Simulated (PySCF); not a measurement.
**One shape, several levels: SiH4 (SMILES [H][Si]([H])([H])[H])**

Wanted: a comparison of 6 runs (B3LYP/STO-3G, MP2/STO-3G, CCSDT(Q)/STO-3G, CCSDT/STO-3G, CCSD(T)/STO-3G, FCI/STO-3G) of SiH4. Input form: a Python script.

The calculation is run with PySCF 2.14.0.

13 further runs of the same task are left out: 1 that didn't finish, 12 set aside as unsound or not needed.

## Step 1: The molecule

The species is SiH4 (5 atoms), meant as a singlet with charge 0. SMILES: `[H][Si]([H])([H])[H]`. The Si1–H3 distance was set to 4.090 Å, away from the relaxed value. At this shape a bond of the SMILES string is far longer than usual.

Bond lengths: Si1–H2 1.461 Å, Si1–H4 1.461 Å, Si1–H5 1.461 Å. Angles: H2–Si1–H4 109.5°, H2–Si1–H5 109.5°, H4–Si1–H5 109.5°.

## Step 2: The energy at B3LYP/STO-3G (run 1)

job.py

```python
from pyscf import gto, dft

mol = gto.M(
    atom='''
Si  -2.472065  -0.020380   0.896228
H   -2.460825  -0.039770   2.357018
H    1.373450   0.011260  -0.497760
H   -3.168705   1.176360   0.430418
H   -3.160355  -1.208830   0.398648
''',
    verbose=3,
    basis='sto-3g',
    max_memory=1860,
)

mf = dft.RKS(mol, xc='b3lyp')
mf.conv_tol = 1e-10
mf.grids.level = 5
mf.kernel()
if not mf.converged:
    mf = mf.newton().run(mf.mo_coeff, mf.mo_occ)

etot = mf.e_tot
print('Final energy', etot)
```

Command:

```
$ OMP_NUM_THREADS=1 python job.py
```

Standard output:

```text
SCF not converged.
SCF energy = -287.915558248932
converged SCF energy = -288.237069746267
Final energy -288.2370697462665
```

It took 9.3 s on 1 thread of Arm Neoverse V1, shared host; peak memory 0.21 GiB.

## Step 3: A single-point energy at MP2/STO-3G (run 2)

calc.py

```python
from pyscf import gto, mp

mol = gto.Mole()
mol.atom = [
    ('Si', (-2.472065, -0.020380, 0.896228)),
    ('H', (-2.460825, -0.039770, 2.357018)),
    ('H', (1.373450, 0.011260, -0.497760)),
    ('H', (-3.168705, 1.176360, 0.430418)),
    ('H', (-3.160355, -1.208830, 0.398648)),
]
mol.verbose = 4
mol.max_memory = 1860
mol.basis = 'sto-3g'
mol.build()

hf = mol.RHF()
hf.conv_tol = 1e-10
hf.kernel()
if not hf.converged:
    hf = hf.newton().run(hf.mo_coeff, hf.mo_occ)

pt = mp.MP2(hf, frozen=5).run()
e_final = pt.e_tot
print('E = %.10f Eh' % e_final)
```

Command:

```
$ OMP_NUM_THREADS=1 python calc.py
```

Standard output:

```text
PySCF version 2.14.0

[INPUT] num. atoms = 5
[INPUT] num. electrons = 18
[INPUT] charge = 0
[INPUT] spin (= nelec alpha-beta = 2S) = 0
[INPUT] symmetry False subgroup None
[INPUT] Mole.unit = angstrom
[INPUT] Symbol           X                Y                Z      unit          X                Y                Z       unit  Magmom
[INPUT]  1 Si    -2.472065000000  -0.020380000000   0.896228000000 AA   -4.671525812123  -0.038512618419   1.693625465167 Bohr   0.0
[INPUT]  2 H     -2.460825000000  -0.039770000000   2.357018000000 AA   -4.650285290483  -0.075154407974   4.454118490670 Bohr   0.0
[INPUT]  3 H      1.373450000000   0.011260000000  -0.497760000000 AA    2.595444345784   0.021278316163  -0.940630075764 Bohr   0.0
[INPUT]  4 H     -3.168705000000   1.176360000000   0.430418000000 AA   -5.987984619540   2.222998223893   0.813372139083 Bohr   0.0
[INPUT]  5 H     -3.160355000000  -1.208830000000   0.398648000000 AA   -5.972205406400  -2.284357631158   0.753335540106 Bohr   0.0

nuclear repulsion = 18.0223111177029
number of shells = 9
number of NR pGTOs = 39
number of NR cGTOs = 13
basis = sto-3g
ecp = {}

******** <class 'pyscf.scf.hf.RHF'> ********
method = RHF
initial guess = minao
damping factor = 0
level_shift factor = 0
DIIS = <class 'pyscf.scf.diis.CDIIS'>
diis_start_cycle = 1
diis_space = 8
diis_damp = 0
SCF conv_tol = 1e-10
SCF conv_tol_grad = None
SCF max_cycles = 50
direct_scf = True
direct_scf_tol = 1e-13
Set gradient conv threshold to 1e-05
Initial guess from minao.
init E= -287.023568997024
  HOMO = -0.117170276070652  LUMO = -0.0324030986638484  gap/eV = 2.30663
cycle= 1 E= -287.33839448938  delta_E= -0.315  |g|= 0.187  |ddm|= 2.21
  HOMO = -0.100976635870578  LUMO = 0.158855675942555  gap/eV = 7.07040
cycle= 2 E= -287.148709435802  delta_E= 0.19  |g|= 0.35  |ddm|= 3.16
  HOMO = -0.0353879139386284  LUMO = 0.00351591471504586  gap/eV = 1.05863
cycle= 3 E= -287.395635790631  delta_E= -0.247  |g|= 0.324  |ddm|= 1.38
  HOMO = -0.0415431516426469  LUMO = 0.0078895864361751  gap/eV = 1.34513
cycle= 4 E= -287.420887412107  delta_E= -0.0253  |g|= 0.301  |ddm|= 0.144
  HOMO = -0.0987278358679078  LUMO = 0.0787239757837476  gap/eV = 4.82871
cycle= 5 E= -287.463685548125  delta_E= -0.0428  |g|= 0.243  |ddm|= 0.301
  HOMO = -0.0904613965826578  LUMO = 0.0899333884742272  gap/eV = 4.90879
cycle= 6 E= -287.40833161673  delta_E= 0.0554  |g|= 0.332  |ddm|= 0.335
  HOMO = -0.0999359139868625  LUMO = 0.0630259783451153  gap/eV = 4.43442
cycle= 7 E= -287.49057521387  delta_E= -0.0822  |g|= 0.17  |ddm|= 0.562
  HOMO = -0.104258704210157  LUMO = 0.0472528544363418  gap/eV = 4.12284
cycle= 8 E= -287.512606726667  delta_E= -0.022  |g|= 0.0445  |ddm|= 0.357
  HOMO = -0.109305865626839  LUMO = 0.0445363371521852  gap/eV = 4.18626
cycle= 9 E= -287.51419476307  delta_E= -0.00159  |g|= 0.00555  |ddm|= 0.144
  HOMO = -0.108789903563196  LUMO = 0.0449877580545655  gap/eV = 4.18450
cycle= 10 E= -287.514219957552  delta_E= -2.52e-05  |g|= 0.000682  |ddm|= 0.0181
  HOMO = -0.108840418128997  LUMO = 0.0449392377085887  gap/eV = 4.18456
cycle= 11 E= -287.514220340889  delta_E= -3.83e-07  |g|= 4.04e-05  |ddm|= 0.00186
  HOMO = -0.108844123163775  LUMO = 0.0449360545789683  gap/eV = 4.18457
cycle= 12 E= -287.514220342228  delta_E= -1.34e-09  |g|= 2.4e-06  |ddm|= 0.000124
  HOMO = -0.1088440525469  LUMO = 0.044936215651646  gap/eV = 4.18457
cycle= 13 E= -287.514220342232  delta_E= -3.98e-12  |g|= 8.88e-07  |ddm|= 4.39e-06
  HOMO = -0.108843853164965  LUMO = 0.0449363574412263  gap/eV = 4.18457
Extra cycle  E= -287.51422034223  delta_E= 2.33e-12  |g|= 1.96e-06  |ddm|= 8.3e-06
converged SCF energy = -287.51422034223

******** <class 'pyscf.mp.mp2.RMP2'> ********
nocc = 4, nmo = 8
frozen orbitals 5
E(RMP2) = -287.737499471362  E_corr = -0.223279129132745
E(SCS-RMP2) = -287.779683953407  E_corr = -0.265463611176919
E_corr(same-spin) = -0.00285155051812511
E_corr(oppo-spin) = -0.22042757861462
E = -287.7374994714 Eh
```

It took 0.76 s on 1 thread of Arm Neoverse V1, shared host; peak memory 0.12 GiB.

## Step 4: The energy at CCSDT(Q)/STO-3G (run 3)

mol.xyz

```xyz
5

Si    -2.472065    -0.020380     0.896228
H     -2.460825    -0.039770     2.357018
H      1.373450     0.011260    -0.497760
H     -3.168705     1.176360     0.430418
H     -3.160355    -1.208830     0.398648
```

run.py

```python
from pyscf import gto, scf, cc

molecule = gto.Mole()
molecule.atom = 'mol.xyz'
molecule.max_memory = 1860
molecule.verbose = 3
molecule.basis = 'sto-3g'
molecule.spin = 0
molecule.charge = 0
molecule.build()

mf = scf.RHF(molecule)
mf.conv_tol = 1e-10
mf.kernel()
if not mf.converged:
    mf = mf.newton().run(mf.mo_coeff, mf.mo_occ)

mycc = cc.CCSDT(mf, frozen=5)
mycc.kernel()
e_bracket, e_q = mycc.ccsdt_q()
e_tot = mycc.e_tot + e_q
print(f'total energy: {e_tot:.8f} hartree')
```

Command:

```
$ OMP_NUM_THREADS=1 python run.py
```

Standard output:

```text
converged SCF energy = -287.51422034223
_make_eris_incore_RCCSDT

WARN: A large `blksize` is being used, which may cause large memory consumption
      for storing contraction intermediates. If memory is sufficient, consider using
      `pyscf.cc.rccsdt_highm.RCCSDT` instead.

WARN: A large `blksize_oovv` is being used, which may cause large memory consumption
      for storing contraction intermediates. If memory is sufficient, consider using
      `pyscf.cc.rccsdt_highm.RCCSDT` instead.

WARN: A large `blksize_oooo` is being used, which may cause large memory consumption
      for storing contraction intermediates. If memory is sufficient, consider using
      `pyscf.cc.rccsdt_highm.RCCSDT` instead.

RCCSDT converged
E(RCCSDT) = -287.7951871765337   E_corr = -0.2809668343040199
E_corr(same-spin) = 0.00071427560583711
E_corr(oppo-spin) = -0.281681109909857
_make_eris_incore_RCCSDT
total energy: -287.79492972 hartree
```

Wall time 0.82 s (1 thread of Arm Neoverse V1, shared host); peak memory 0.1 GiB.

Runs 4 to 5 aren't shown in full; the table further down has their settings and results.

## Step 5: A single-point energy at FCI/STO-3G (run 6)

calc.py

```python
from pyscf import gto, scf, mcscf
from pyscf import fci

mol = gto.Mole()
mol.atom = '''
Si  -2.472065  -0.020380   0.896228
H   -2.460825  -0.039770   2.357018
H    1.373450   0.011260  -0.497760
H   -3.168705   1.176360   0.430418
H   -3.160355  -1.208830   0.398648
'''
mol.spin = 0
mol.max_memory = 1860
mol.basis = 'sto-3g'
mol.verbose = 4
mol.build()

myscf = scf.RHF(mol)
myscf.conv_tol = 1e-10
myscf.kernel()
if not myscf.converged:
    myscf = myscf.newton().run(myscf.mo_coeff, myscf.mo_occ)

cas = mcscf.CASCI(myscf, myscf.mo_coeff.shape[-1] - 5, (mol.nelec[0] - 5, mol.nelec[1] - 5))  # full CI above the frozen core
cas.fcisolver = fci.direct_spin0.FCI(mol)  # even spin states alone
cas.kernel()
print('<S^2> = %.4f' % cas.fcisolver.spin_square(cas.ci, cas.ncas, cas.nelecas)[0])
e_final = cas.e_tot
print('E = %.10f Eh' % e_final)
```

Command:

```
$ OMP_NUM_THREADS=1 python calc.py
```

Standard output:

```text
PySCF version 2.14.0

[INPUT] num. atoms = 5
[INPUT] num. electrons = 18
[INPUT] charge = 0
[INPUT] spin (= nelec alpha-beta = 2S) = 0
[INPUT] symmetry False subgroup None
[INPUT] Mole.unit = angstrom
[INPUT] Symbol           X                Y                Z      unit          X                Y                Z       unit  Magmom
[INPUT]  1 Si    -2.472065000000  -0.020380000000   0.896228000000 AA   -4.671525812123  -0.038512618419   1.693625465167 Bohr   0.0
[INPUT]  2 H     -2.460825000000  -0.039770000000   2.357018000000 AA   -4.650285290483  -0.075154407974   4.454118490670 Bohr   0.0
[INPUT]  3 H      1.373450000000   0.011260000000  -0.497760000000 AA    2.595444345784   0.021278316163  -0.940630075764 Bohr   0.0
[INPUT]  4 H     -3.168705000000   1.176360000000   0.430418000000 AA   -5.987984619540   2.222998223893   0.813372139083 Bohr   0.0
[INPUT]  5 H     -3.160355000000  -1.208830000000   0.398648000000 AA   -5.972205406400  -2.284357631158   0.753335540106 Bohr   0.0

nuclear repulsion = 18.0223111177029
number of shells = 9
number of NR pGTOs = 39
number of NR cGTOs = 13
basis = sto-3g
ecp = {}

******** <class 'pyscf.scf.hf.RHF'> ********
method = RHF
initial guess = minao
damping factor = 0
level_shift factor = 0
DIIS = <class 'pyscf.scf.diis.CDIIS'>
diis_start_cycle = 1
diis_space = 8
diis_damp = 0
SCF conv_tol = 1e-10
SCF conv_tol_grad = None
SCF max_cycles = 50
direct_scf = True
direct_scf_tol = 1e-13
Set gradient conv threshold to 1e-05
[... 1 set-up line as earlier in the session ...]
init E= -287.023568997024
  HOMO = -0.117170276070652  LUMO = -0.0324030986638484  gap/eV = 2.30663
cycle= 1 E= -287.33839448938  delta_E= -0.315  |g|= 0.187  |ddm|= 2.21
  HOMO = -0.100976635870578  LUMO = 0.158855675942555  gap/eV = 7.07040
cycle= 2 E= -287.148709435802  delta_E= 0.19  |g|= 0.35  |ddm|= 3.16
  HOMO = -0.0353879139386284  LUMO = 0.00351591471504586  gap/eV = 1.05863
cycle= 3 E= -287.395635790631  delta_E= -0.247  |g|= 0.324  |ddm|= 1.38
  HOMO = -0.0415431516426469  LUMO = 0.0078895864361751  gap/eV = 1.34513
cycle= 4 E= -287.420887412107  delta_E= -0.0253  |g|= 0.301  |ddm|= 0.144
  HOMO = -0.0987278358679078  LUMO = 0.0787239757837476  gap/eV = 4.82871
cycle= 5 E= -287.463685548125  delta_E= -0.0428  |g|= 0.243  |ddm|= 0.301
  HOMO = -0.0904613965826578  LUMO = 0.0899333884742272  gap/eV = 4.90879
cycle= 6 E= -287.40833161673  delta_E= 0.0554  |g|= 0.332  |ddm|= 0.335
  HOMO = -0.0999359139868625  LUMO = 0.0630259783451153  gap/eV = 4.43442
cycle= 7 E= -287.49057521387  delta_E= -0.0822  |g|= 0.17  |ddm|= 0.562
  HOMO = -0.104258704210157  LUMO = 0.0472528544363418  gap/eV = 4.12284
cycle= 8 E= -287.512606726667  delta_E= -0.022  |g|= 0.0445  |ddm|= 0.357
  HOMO = -0.109305865626839  LUMO = 0.0445363371521852  gap/eV = 4.18626
cycle= 9 E= -287.51419476307  delta_E= -0.00159  |g|= 0.00555  |ddm|= 0.144
  HOMO = -0.108789903563196  LUMO = 0.0449877580545655  gap/eV = 4.18450
cycle= 10 E= -287.514219957552  delta_E= -2.52e-05  |g|= 0.000682  |ddm|= 0.0181
  HOMO = -0.108840418128997  LUMO = 0.0449392377085887  gap/eV = 4.18456
cycle= 11 E= -287.514220340889  delta_E= -3.83e-07  |g|= 4.04e-05  |ddm|= 0.00186
  HOMO = -0.108844123163775  LUMO = 0.0449360545789683  gap/eV = 4.18457
cycle= 12 E= -287.514220342228  delta_E= -1.34e-09  |g|= 2.4e-06  |ddm|= 0.000124
  HOMO = -0.1088440525469  LUMO = 0.044936215651646  gap/eV = 4.18457
cycle= 13 E= -287.514220342232  delta_E= -3.98e-12  |g|= 8.88e-07  |ddm|= 4.39e-06
  HOMO = -0.108843853164965  LUMO = 0.0449363574412263  gap/eV = 4.18457
Extra cycle  E= -287.51422034223  delta_E= 2.33e-12  |g|= 1.96e-06  |ddm|= 8.3e-06
converged SCF energy = -287.51422034223

******** <class 'pyscf.mcscf.casci.CASCI'> ********
CAS (4e+4e, 8o), ncore = 5, nvir = 0
natorb = False
canonicalization = True
sorting_mo_energy = False
******** <class 'pyscf.fci.direct_spin0.FCISolver'> ********
max. cycles = 100
conv_tol = 1e-10
davidson only = False
linear dependence = 1e-14
level shift = 0.001
max iter space = 12
nroots = 1
pspace_size = 400
spin = None
Density matrix diagonal elements [1.97917376 1.96898542 1.96897471 1.04515932 0.95811668 0.03101768
 0.02429078 0.02428164]
CASCI converged
CASCI E = -287.795180578499  E(CI) = -11.6622118498071  S^2 = 0.0000000
<S^2> = 0.0000
E = -287.7951805785 Eh
```

Wall time 0.82 s (1 thread of Arm Neoverse V1, shared host); peak memory 0.12 GiB.

## Step 6: Overview of the runs

| run | level | integration grid | frozen core orbitals | energy (Eh) | dipole moment (D) of the reference | HOMO energy (eV) | LUMO energy (eV) | wall time |
| --- | --- | --- | --- | --- | --- | --- | --- | --- |
| 1 | B3LYP/STO-3G | 5 | – | -288.237070 | 1.60 | -2.47 | -1.45 | 9.3 s |
| 2 | MP2/STO-3G | – | 5 | -287.737499 | 2.50 | -2.96 | 1.22 | 0.76 s |
| 3 | CCSDT(Q)/STO-3G | – | 5 | -287.794930 | 2.50 | -2.96 | 1.22 | 0.82 s |
| 4 | CCSDT/STO-3G | – | 5 | -287.795187 | 2.50 | -2.96 | 1.22 | 0.76 s |
| 5 | CCSD(T)/STO-3G | – | 5 | -287.797817 | 2.50 | -2.96 | 1.22 | 0.87 s |
| 6 | FCI/STO-3G | – | 5 | -287.795181 | 2.50 | -2.96 | 1.22 | 0.82 s |

## Step 7: What came out

| quantity | value |
| --- | --- |
| run 6: total energy | -287.79518 Eh |
| run 6: dipole moment (Hartree–Fock density) | 2.50 D |
| run 6: HOMO energy (Hartree–Fock orbitals) | -2.96 eV |
| run 6: LUMO energy (Hartree–Fock orbitals) | 1.22 eV |
| run 6: HOMO–LUMO gap (Hartree–Fock orbitals) | 4.18 eV |
| run 6: correlation energy (5 core orbitals frozen) | -281.0 mEh |

In words: Against full CI in this basis: MP2 +57.7 mEh; CCSDT(Q) +0.3 mEh; CCSDT -0.0 mEh; CCSD(T) -2.6 mEh. In run 5 the T1 diagnostic is large, so a single reference may not serve. In runs 1, 2, 3, 4, 5, 6 the basis is minimal, so the values are rough. In runs 1, 2, 5 a closed-shell determinant meets a far-stretched bond, which it describes badly. All runs together took 13 s, the longest 9.3 s.
